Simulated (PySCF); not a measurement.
**NEVPT2(3,5)/cc-pVDZ (max memory mb 1860) run of BNH3 (SMILES B[NH])**

What is the vertical ionisation energy of BNH3 at NEVPT2(3,5)/cc-pVDZ (max memory mb 1860)? 

The calculation is run with PySCF 2.14.0.

### 1 The system as given

The species is BNH3 (5 atoms), meant as a doublet with charge 0. SMILES: `B[NH]`. The shape is that of a PBE0-D4/def2-TZVP optimisation. This is one conformer, not always the lowest.

Bond lengths: B1–N2 1.329 Å, B1–H3 1.210 Å, B1–H4 1.204 Å, N2–H5 0.999 Å. Angles: B1–N2–H5 163.9°, N2–B1–H3 118.8°, N2–B1–H4 121.2°, H3–B1–H4 119.9°.

### 2 A single-point energy at NEVPT2(3,5)/cc-pVDZ (max memory mb 1860)

job.py

```python
import numpy
from pyscf import gto, scf, mp, mcscf, mrpt

mol = gto.M(
    atom=[
    ('B', (-0.310800, -0.370100, -0.091600)),
    ('N', (0.531200, 0.655200, -0.019800)),
    ('H', (-0.414800, -1.107400, 0.862500)),
    ('H', (-0.964100, -0.573100, -1.081900)),
    ('H', (1.208400, 1.321700, 0.289300)),
],
    basis='cc-pvdz',
    verbose=3,
    max_memory=1860,
    spin=1,
    charge=0,
)

hf = scf.ROHF(mol)
hf.conv_tol = 1e-10
hf.kernel()
if not hf.converged:
    hf = hf.newton().run(hf.mo_coeff, hf.mo_occ)

pt = mp.MP2(scf.addons.convert_to_uhf(hf)).run()
noons, natorbs = mcscf.addons.make_natural_orbitals(pt)
print('natural occupations', numpy.round(noons[:40], 4))
cas = mcscf.CASSCF(hf, 5, 3)
cas.fix_spin_(ss=0.75)
cas.natorb = True
cas.kernel(natorbs)
e_pt2 = mrpt.NEVPT(cas).kernel()
e_final = cas.e_tot + e_pt2
print('E = %.10f Eh' % e_final)
```

Launch:

```console
$ OMP_NUM_THREADS=1 python job.py
```

The log of the run:

```text
converged SCF energy = -80.8411586946636
E(UMP2) = -81.0730532189802  E_corr = -0.231894524316542
E(SCS-UMP2) = -81.0753522157544  E_corr = -0.23419352109078
natural occupations [1.9999e+00 1.9998e+00 1.9835e+00 1.9759e+00 1.9719e+00 1.9684e+00
 1.9590e+00 9.9390e-01 2.7900e-02 1.6800e-02 1.5800e-02 1.1800e-02
 1.0500e-02 8.2000e-03 7.0000e-03 6.9000e-03 5.9000e-03 5.2000e-03
 5.1000e-03 4.2000e-03 3.7000e-03 3.0000e-03 2.7000e-03 2.4000e-03
 1.8000e-03 1.4000e-03 1.2000e-03 8.0000e-04 8.0000e-04 6.0000e-04
 6.0000e-04 5.0000e-04 5.0000e-04 4.0000e-04 4.0000e-04 4.0000e-04
 3.0000e-04 3.0000e-04 2.0000e-04 1.0000e-04]
CASSCF energy = -80.8700598535661
CASCI E = -80.8700598535661  E(CI) = -3.03790109265107  S^2 = 0.7500000
Sr    (-1)',   E = -0.00272765621231
Si    (+1)',   E = -0.00699237536181
Sijrs (0)  ,   E = -0.08314277614460
Sijr  (+1) ,   E = -0.01925825741650
Srsi  (-1) ,   E = -0.02916515155611
Srs   (-2) ,   E = -0.00767383938503
Sij   (+2) ,   E = -0.00298083633652
Sir   (0)' ,   E = -0.05213291271292
Nevpt2 Energy = -0.204073805125803
E = -81.0741336587 Eh
```

Wall time 2 s (1 thread of Arm Neoverse V1, shared host); peak memory 0.13 GiB.

### 3 The singlet cation, same level

job.py

```python
import numpy
from pyscf import gto, scf, mp, mcscf, mrpt

mol = gto.M(
    atom='''
B   -0.310800  -0.370100  -0.091600
N    0.531200   0.655200  -0.019800
H   -0.414800  -1.107400   0.862500
H   -0.964100  -0.573100  -1.081900
H    1.208400   1.321700   0.289300
''',
    charge=1,
    max_memory=1860,
    verbose=4,
    basis='cc-pvdz',
)

myscf = scf.RHF(mol)
myscf.conv_tol = 1e-10
myscf.kernel()
if not myscf.converged:
    myscf = myscf.newton().run(myscf.mo_coeff, myscf.mo_occ)

pt = mp.MP2(scf.addons.convert_to_uhf(myscf)).run()
noons, natorbs = mcscf.addons.make_natural_orbitals(pt)
print('natural occupations', numpy.round(noons[:40], 4))
cas = mcscf.CASSCF(myscf, 5, 2)
cas.fix_spin_(ss=0.0)
cas.natorb = True
cas.kernel(natorbs)
e_pt2 = mrpt.NEVPT(cas).kernel()
e_tot = cas.e_tot + e_pt2
print(f'total energy: {e_tot:.8f} hartree')
```

Launch:

```console
$ OMP_NUM_THREADS=1 python job.py
```

The log of the run:

```text
PySCF version 2.14.0

[INPUT] num. atoms = 5
[INPUT] num. electrons = 14
[INPUT] charge = 1
[INPUT] spin (= nelec alpha-beta = 2S) = 0
[INPUT] symmetry False subgroup None
[INPUT] Mole.unit = angstrom
[INPUT] Symbol           X                Y                Z      unit          X                Y                Z       unit  Magmom
[INPUT]  1 B     -0.310800000000  -0.370100000000  -0.091600000000 AA   -0.587326879515  -0.699387638702  -0.173098913010 Bohr   0.0
[INPUT]  2 N      0.531200000000   0.655200000000  -0.019800000000 AA    1.003822517369   1.238148556815  -0.037416577266 Bohr   0.0
[INPUT]  3 H     -0.414800000000  -1.107400000000   0.862500000000 AA   -0.783858396470  -2.092682710343   1.629888782437 Bohr   0.0
[INPUT]  4 H     -0.964100000000  -0.573100000000  -1.081900000000 AA   -1.821884956693  -1.083002041988  -2.044494694167 Bohr   0.0
[INPUT]  5 H      1.208400000000   1.321700000000   0.289300000000 AA    2.283545048924   2.497651018838   0.546697767837 Bohr   0.0

nuclear repulsion = 27.1481358193673
number of shells = 19
number of NR pGTOs = 73
number of NR cGTOs = 43
basis = cc-pvdz
ecp = {}

******** <class 'pyscf.scf.hf.RHF'> ********
method = RHF
initial guess = minao
damping factor = 0
level_shift factor = 0
DIIS = <class 'pyscf.scf.diis.CDIIS'>
diis_start_cycle = 1
diis_space = 8
diis_damp = 0
SCF conv_tol = 1e-10
SCF conv_tol_grad = None
SCF max_cycles = 50
direct_scf = True
direct_scf_tol = 1e-13
Set gradient conv threshold to 1e-05
Initial guess from minao.
init E= -80.819026999386
  HOMO = -0.32824601330761  LUMO = -0.212332252810801  gap/eV = 3.15417
cycle= 1 E= -80.3858553590939  delta_E= 0.433  |g|= 0.398  |ddm|= 1.79
  HOMO = -0.842764308232514  LUMO = -0.403933947487397  gap/eV = 11.94118
cycle= 2 E= -80.4447749736083  delta_E= -0.0589  |g|= 0.166  |ddm|= 0.427
  HOMO = -0.779351840265817  LUMO = -0.325360185997482  gap/eV = 12.35374
cycle= 3 E= -80.4548709236904  delta_E= -0.0101  |g|= 0.091  |ddm|= 0.156
  HOMO = -0.791688738715617  LUMO = -0.320961755181452  gap/eV = 12.80913
cycle= 4 E= -80.4585949472145  delta_E= -0.00372  |g|= 0.0292  |ddm|= 0.0834
  HOMO = -0.796397014575801  LUMO = -0.317399447779277  gap/eV = 13.03419
cycle= 5 E= -80.459777763472  delta_E= -0.00118  |g|= 0.0133  |ddm|= 0.0575
  HOMO = -0.794814877801612  LUMO = -0.315486215684219  gap/eV = 13.04320
cycle= 6 E= -80.4600205351269  delta_E= -0.000243  |g|= 0.00219  |ddm|= 0.0342
  HOMO = -0.794652445511129  LUMO = -0.315398981927574  gap/eV = 13.04115
cycle= 7 E= -80.4600263041051  delta_E= -5.77e-06  |g|= 0.000242  |ddm|= 0.00577
  HOMO = -0.79464543717109  LUMO = -0.315364546214818  gap/eV = 13.04190
cycle= 8 E= -80.4600263460825  delta_E= -4.2e-08  |g|= 5.71e-05  |ddm|= 0.000462
  HOMO = -0.794644257895277  LUMO = -0.315369908363686  gap/eV = 13.04172
cycle= 9 E= -80.4600263495058  delta_E= -3.42e-09  |g|= 2.19e-05  |ddm|= 9.98e-05
  HOMO = -0.794645379927366  LUMO = -0.315370575806122  gap/eV = 13.04173
cycle= 10 E= -80.4600263501599  delta_E= -6.54e-10  |g|= 7e-06  |ddm|= 4.87e-05
  HOMO = -0.794644653072941  LUMO = -0.315370005836457  gap/eV = 13.04173
cycle= 11 E= -80.4600263502346  delta_E= -7.47e-11  |g|= 2.67e-06  |ddm|= 1.73e-05
  HOMO = -0.794644809074542  LUMO = -0.315369889384357  gap/eV = 13.04173
Extra cycle  E= -80.4600263502435  delta_E= -8.87e-12  |g|= 2.05e-06  |ddm|= 3.87e-06
converged SCF energy = -80.4600263502435

******** <class 'pyscf.mp.ump2.UMP2'> ********
nocc = (np.int64(7), np.int64(7)), nmo = (43, 43)
E(UMP2) = -80.6889180141714  E_corr = -0.228891663927936
E(SCS-UMP2) = -80.6930410279955  E_corr = -0.233014677752014
E_corr(same-spin) = -0.0480638295709723
E_corr(oppo-spin) = -0.180827834356963
natural occupations [1.9999e+00 1.9998e+00 1.9824e+00 1.9739e+00 1.9656e+00 1.9616e+00
 1.9433e+00 4.8800e-02 2.5700e-02 1.7000e-02 1.4300e-02 9.7000e-03
 9.3000e-03 6.9000e-03 6.1000e-03 4.8000e-03 4.6000e-03 4.1000e-03
 3.7000e-03 3.2000e-03 2.5000e-03 2.5000e-03 2.1000e-03 1.3000e-03
 1.0000e-03 9.0000e-04 7.0000e-04 6.0000e-04 5.0000e-04 5.0000e-04
 5.0000e-04 4.0000e-04 4.0000e-04 3.0000e-04 3.0000e-04 3.0000e-04
 2.0000e-04 2.0000e-04 1.0000e-04 1.0000e-04]

******** <class 'pyscf.mcscf.mc1step.CASSCF'> ********
CAS (1e+1e, 5o), ncore = 6, nvir = 32
max_cycle_macro = 50
max_cycle_micro = 4
conv_tol = 1e-07
conv_tol_grad = None
orbital rotation max_stepsize = 0.02
orbital rotation threshold for CI restart = 0.01
augmented hessian ah_max_cycle = 30
augmented hessian ah_conv_tol = 1e-12
augmented hessian ah_linear dependence = 1e-14
augmented hessian ah_level shift = 1e-08
augmented hessian ah_start_tol = 2.5
augmented hessian ah_start_cycle = 3
augmented hessian ah_grad_trust_region = 3
kf_trust_region = 3
kf_interval = 4
ci_response_space = 4
ci_grad_trust_region = 3
with_dep4 0
natorb = True
canonicalization = True
sorting_mo_energy = False
ao2mo_level = 2
internal_rotation = False
******** <class 'pyscf.fci.addons.SpinPenaltyFCISolver'> ********
max. cycles = 50
conv_tol = 1e-08
davidson only = True
linear dependence = 1e-12
level shift = 0.001
max iter space = 12
nroots = 1
pspace_size = 400
spin = None
CASCI E = -80.4775957657878  S^2 = 0.0000000
Set conv_tol_grad to 0.000316228
macro iter   1 ( 21 JK    4 micro), CASSCF E = -80.4818057266535  dE = -4.20996087e-03  S^2 = 0.0000000
               |grad[o]|=0.0758  |grad[c]|=0.00882  |ddm|=0.0317  |maxRot[o]|=0.159
macro iter   2 ( 21 JK    4 micro), CASSCF E = -80.4860786177995  dE = -4.27289115e-03  S^2 = 0.0000000
               |grad[o]|=0.0601  |grad[c]|=0.0117  |ddm|=0.0281  |maxRot[o]|=0.295
macro iter   3 ( 21 JK    4 micro), CASSCF E = -80.4887765657816  dE = -2.69794798e-03  S^2 = 0.0000000
               |grad[o]|=0.0324  |grad[c]|=0.007  |ddm|=0.0073  |maxRot[o]|=0.305
macro iter   4 ( 21 JK    4 micro), CASSCF E = -80.4896310862910  dE = -8.54520509e-04  S^2 = 0.0000000
               |grad[o]|=0.0178  |grad[c]|=0.00372  |ddm|=0.00186  |maxRot[o]|=0.274
macro iter   5 ( 21 JK    4 micro), CASSCF E = -80.4908143568359  dE = -1.18327054e-03  S^2 = 0.0000000
               |grad[o]|=0.0133  |grad[c]|=0.00433  |ddm|=0.00321  |maxRot[o]|=0.308
macro iter   6 ( 21 JK    4 micro), CASSCF E = -80.4914665155850  dE = -6.52158749e-04  S^2 = 0.0000000
               |grad[o]|=0.00834  |grad[c]|=0.0058  |ddm|=0.00188  |maxRot[o]|=0.313
macro iter   7 ( 21 JK    4 micro), CASSCF E = -80.4926908284897  dE = -1.22431290e-03  S^2 = 0.0000000
               |grad[o]|=0.00544  |grad[c]|=0.0079  |ddm|=0.00253  |maxRot[o]|=0.311
macro iter   8 ( 21 JK    4 micro), CASSCF E = -80.4940236271988  dE = -1.33279871e-03  S^2 = 0.0000000
               |grad[o]|=0.00415  |grad[c]|=0.00492  |ddm|=0.00615  |maxRot[o]|=0.311
macro iter   9 ( 14 JK    4 micro), CASSCF E = -80.4943323563190  dE = -3.08729120e-04  S^2 = 0.0000000
               |grad[o]|=0.00432  |grad[c]|=0.00243  |ddm|=0.0167  |maxRot[o]|=0.145
macro iter  10 (  9 JK    4 micro), CASSCF E = -80.4943532296951  dE = -2.08733761e-05  S^2 = 0.0000000
               |grad[o]|=0.00211  |grad[c]|=0.000722  |ddm|=0.0091  |maxRot[o]|=0.0123
macro iter  11 (  9 JK    4 micro), CASSCF E = -80.4943546856302  dE = -1.45593512e-06  S^2 = 0.0000000
               |grad[o]|=0.000739  |grad[c]|=0.0002  |ddm|=0.00251  |maxRot[o]|=0.00291
macro iter  12 (  3 JK    1 micro), CASSCF E = -80.4943547481918  dE = -6.25616252e-08  S^2 = 0.0000000
               |grad[o]|=0.000228  |grad[c]|=0.000111  |ddm|=0.000307  |maxRot[o]|=0.000293
1-step CASSCF converged in  12 macro (203 JK  45 micro) steps
CASSCF canonicalization
Natural occ [1.92940429 0.05733385 0.0063794  0.00388116 0.0030013 ]
Natural orbital (expansion on meta-Lowdin AOs) in CAS space
               #1        #2        #3        #4        #5
0 B 1s          -0.00294  -0.00124  -0.00253  -0.00000  -0.00025
0 B 2s           0.28340   0.16783   0.33491   0.00003   0.00168
0 B 3s          -0.02713   0.07936  -0.16683  -0.00000  -0.03115
0 B 2px         -0.00815   0.01251  -0.01513  -0.44733   0.35124
0 B 2py         -0.34150   0.02145  -0.26282   0.35172   0.36472
0 B 2pz          0.52206  -0.00896   0.38403   0.22310   0.12925
0 B 3px          0.00892  -0.00027  -0.01228   0.04356   0.04569
0 B 3py          0.04889  -0.06506   0.15478  -0.03421   0.05711
0 B 3pz         -0.05919   0.10208  -0.26864  -0.02171   0.00163
0 B 3dxy        -0.00218  -0.00982   0.01087   0.20859  -0.13853
0 B 3dyz        -0.01130   0.10655  -0.16440   0.16822  -0.00401
0 B 3dz^2        0.02126  -0.01579   0.11107   0.29312   0.35713
0 B 3dxz         0.01158   0.05513  -0.00196  -0.33256   0.26820
0 B 3dx2-y2     -0.00016   0.04992  -0.05527   0.14189   0.09925
1 N 1s          -0.00131  -0.00013   0.00011   0.00000   0.00017
1 N 2s          -0.12456  -0.09498   0.02106   0.00003  -0.20510
1 N 3s           0.00277   0.00134   0.00389   0.00000  -0.00458
1 N 2px          0.08764   0.12534  -0.03253   0.16917   0.09096
1 N 2py         -0.11908  -0.27278   0.10555  -0.13293   0.13806
1 N 2pz          0.36334   0.68121  -0.23155  -0.08433  -0.03526
1 N 3px         -0.00532   0.00706  -0.03280   0.04124  -0.03471
1 N 3py         -0.00350  -0.00726   0.03087  -0.03242  -0.02881
1 N 3pz         -0.00518   0.02562  -0.11440  -0.02057  -0.02416
1 N 3dxy        -0.00456   0.00109  -0.01364   0.01131  -0.03490
1 N 3dyz        -0.01178  -0.02607  -0.00697   0.03169  -0.03367
1 N 3dz^2        0.00346  -0.01126   0.01347   0.03093   0.06667
1 N 3dxz        -0.00772  -0.02921   0.00031  -0.02411   0.02115
1 N 3dx2-y2     -0.00456  -0.01582   0.00118  -0.02906   0.00304
2 H 1s           0.58592  -0.50645  -0.57997  -0.00004   0.06215
2 H 2s          -0.08061   0.18968  -0.18288   0.00000  -0.10175
2 H 2px          0.00640   0.00014   0.00221  -0.38183   0.37843
2 H 2py          0.02554  -0.07221   0.12033   0.30021   0.36029
2 H 2pz         -0.02743   0.11413  -0.18536   0.19038   0.19079
3 H 1s          -0.04238   0.23173  -0.02159   0.00004   0.28127
3 H 2s           0.00949  -0.00322   0.01583   0.00001   0.03415
3 H 2px          0.00086   0.00831   0.01271   0.03393   0.03734
3 H 2py          0.00146  -0.00806   0.03661  -0.02667   0.00450
3 H 2pz         -0.00057   0.02939  -0.03223  -0.01691   0.06782
4 H 1s           0.01122   0.04090  -0.02351  -0.00002  -0.01501
4 H 2s          -0.00145   0.00161  -0.01060  -0.00001  -0.03273
4 H 2px          0.00096  -0.00041  -0.00195  -0.00324   0.00162
4 H 2py         -0.00183  -0.00050  -0.00023   0.00254   0.01051
4 H 2pz          0.00481  -0.00004  -0.00355   0.00161  -0.01334
<CAS-nat-orb|mo-hf>  7      5        0.61287906
<CAS-nat-orb|mo-hf>  7      7        0.78091620
<CAS-nat-orb|mo-hf>  8      8        0.91301890
<CAS-nat-orb|mo-hf>  9      12       0.42511322
<CAS-nat-orb|mo-hf>  9      14       0.58867688
<CAS-nat-orb|mo-hf>  10     9       -0.63130812
<CAS-nat-orb|mo-hf>  10     20      -0.62892954
<CAS-nat-orb|mo-hf>  11     11       0.47132028
CASSCF energy = -80.4943547481918
CASCI E = -80.4943547481918  E(CI) = -2.21741009959956  S^2 = 0.0000000

******** <class 'pyscf.mrpt.nevpt2.NEVPT'> ********
NEVPT2 (1e+1e, 5o), ncore = 6, nvir = 32
root = 0
Natural occ [1.92940429 0.05733385 0.0063794  0.00388116 0.0030013 ]
Natural orbital (expansion on meta-Lowdin AOs) in CAS space
               #1        #2        #3        #4        #5
0 B 1s          -0.00294  -0.00124  -0.00253  -0.00000  -0.00025
0 B 2s           0.28340   0.16783   0.33491   0.00003   0.00168
0 B 3s          -0.02713   0.07936  -0.16683  -0.00000  -0.03115
0 B 2px         -0.00815   0.01251  -0.01513  -0.44733   0.35124
0 B 2py         -0.34150   0.02145  -0.26282   0.35172   0.36472
0 B 2pz          0.52206  -0.00896   0.38403   0.22310   0.12925
0 B 3px          0.00892  -0.00027  -0.01228   0.04356   0.04569
0 B 3py          0.04889  -0.06506   0.15478  -0.03421   0.05711
0 B 3pz         -0.05919   0.10208  -0.26864  -0.02171   0.00163
0 B 3dxy        -0.00218  -0.00982   0.01087   0.20859  -0.13853
0 B 3dyz        -0.01130   0.10655  -0.16440   0.16822  -0.00401
0 B 3dz^2        0.02126  -0.01579   0.11107   0.29312   0.35713
0 B 3dxz         0.01158   0.05513  -0.00196  -0.33256   0.26820
0 B 3dx2-y2     -0.00016   0.04992  -0.05527   0.14189   0.09925
1 N 1s          -0.00131  -0.00013   0.00011   0.00000   0.00017
1 N 2s          -0.12456  -0.09498   0.02106   0.00003  -0.20510
1 N 3s           0.00277   0.00134   0.00389   0.00000  -0.00458
1 N 2px          0.08764   0.12534  -0.03253   0.16917   0.09096
1 N 2py         -0.11908  -0.27278   0.10555  -0.13293   0.13806
1 N 2pz          0.36334   0.68121  -0.23155  -0.08433  -0.03526
1 N 3px         -0.00532   0.00706  -0.03280   0.04124  -0.03471
1 N 3py         -0.00350  -0.00726   0.03087  -0.03242  -0.02881
1 N 3pz         -0.00518   0.02562  -0.11440  -0.02057  -0.02416
1 N 3dxy        -0.00456   0.00109  -0.01364   0.01131  -0.03490
1 N 3dyz        -0.01178  -0.02607  -0.00697   0.03169  -0.03367
1 N 3dz^2        0.00346  -0.01126   0.01347   0.03093   0.06667
1 N 3dxz        -0.00772  -0.02921   0.00031  -0.02411   0.02115
1 N 3dx2-y2     -0.00456  -0.01582   0.00118  -0.02906   0.00304
2 H 1s           0.58592  -0.50645  -0.57997  -0.00004   0.06215
2 H 2s          -0.08061   0.18968  -0.18288   0.00000  -0.10175
2 H 2px          0.00640   0.00014   0.00221  -0.38183   0.37843
2 H 2py          0.02554  -0.07221   0.12033   0.30021   0.36029
2 H 2pz         -0.02743   0.11413  -0.18536   0.19038   0.19079
3 H 1s          -0.04238   0.23173  -0.02159   0.00004   0.28127
3 H 2s           0.00949  -0.00322   0.01583   0.00001   0.03415
3 H 2px          0.00086   0.00831   0.01271   0.03393   0.03734
3 H 2py          0.00146  -0.00806   0.03661  -0.02667   0.00450
3 H 2pz         -0.00057   0.02939  -0.03223  -0.01691   0.06782
4 H 1s           0.01122   0.04090  -0.02351  -0.00002  -0.01501
4 H 2s          -0.00145   0.00161  -0.01060  -0.00001  -0.03273
4 H 2px          0.00096  -0.00041  -0.00195  -0.00324   0.00162
4 H 2py         -0.00183  -0.00050  -0.00023   0.00254   0.01051
4 H 2pz          0.00481  -0.00004  -0.00355   0.00161  -0.01334
<CAS-nat-orb|mo-hf>  7      5        0.61287906
<CAS-nat-orb|mo-hf>  7      7        0.78091620
<CAS-nat-orb|mo-hf>  8      8        0.91301890
<CAS-nat-orb|mo-hf>  9      12       0.42511322
<CAS-nat-orb|mo-hf>  9      14       0.58867688
<CAS-nat-orb|mo-hf>  10     9       -0.63130812
<CAS-nat-orb|mo-hf>  10     20      -0.62892954
<CAS-nat-orb|mo-hf>  11     11       0.47132028
Sr    (-1)',   E = -0.00000000008791
Si    (+1)',   E = -0.00986425966582
Sijrs (0)  ,   E = -0.11587636165611
Sijr  (+1) ,   E = -0.02398799468226
Srsi  (-1) ,   E = -0.01654507059334
Srs   (-2) ,   E = -0.00103985049072
Sij   (+2) ,   E = -0.00423415062491
Sir   (0)' ,   E = -0.02593080477948
Nevpt2 Energy = -0.197478492580549
total energy: -80.69183324 hartree
```

Run time: 4.2 s. Hardware: 1 thread of Arm Neoverse V1, shared host; peak memory 0.13 GiB.

### 4 Summary of results

Level: NEVPT2(3,5)/cc-pVDZ (max memory mb 1860).

```
                                             quantity         value
                           doublet BNH3: total energy  -81.07413 Eh
   doublet BNH3: dipole moment (Hartree–Fock density)        1.83 D
                         singlet cation: total energy  -80.69183 Eh
  singlet cation: HOMO energy (Hartree–Fock orbitals)     -21.62 eV
  singlet cation: LUMO energy (Hartree–Fock orbitals)      -8.58 eV
singlet cation: HOMO–LUMO gap (Hartree–Fock orbitals)      13.04 eV
   vertical ionisation energy (to the singlet cation)     10.403 eV
```

In words: Removing an electron at fixed nuclei costs 10.40 eV (240 kcal/mol). Only the singlet of the ionised species was computed; a triplet could lie lower.
